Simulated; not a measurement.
Species: CH3O, SMILES `C[O+]` (charge 1, multiplicity 3).

**Question.** Give a relaxed geometry from B3LYP-D3(BJ)/def2-TZVP.

**Answer.** This is not unique; one that fits is the end point of this relaxation (other conformers can exist; outside a Z-matrix the atoms follow the SMILES, hydrogens last).
Z-matrix (Å, degrees):
```
C
O 1 1.2934
H 1 1.1288 2 109.95
H 1 1.1288 3 108.99 2 120.58
H 1 1.1288 3 108.99 4 118.85
```
